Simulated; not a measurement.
The gradient vanishes at this geometry of [H3Si]+ (point group D3h).

```xyz
4

Si     0.0000     0.0000     0.0000
H     -0.6352     1.3400     0.0079
H      1.4781    -0.1198    -0.0120
H     -0.8428    -1.2202     0.0042
```
Charge +1, spin multiplicity 1.

**Question.** Is this stationary point a minimum or a saddle point for PBE/def2-TZVP, restricted as run? Give the evidence from the Hessian.

**Answer.** Minimum. Vibrational wavenumbers (cm⁻¹): 807, 904, 905, 2196, 2280, 2280.
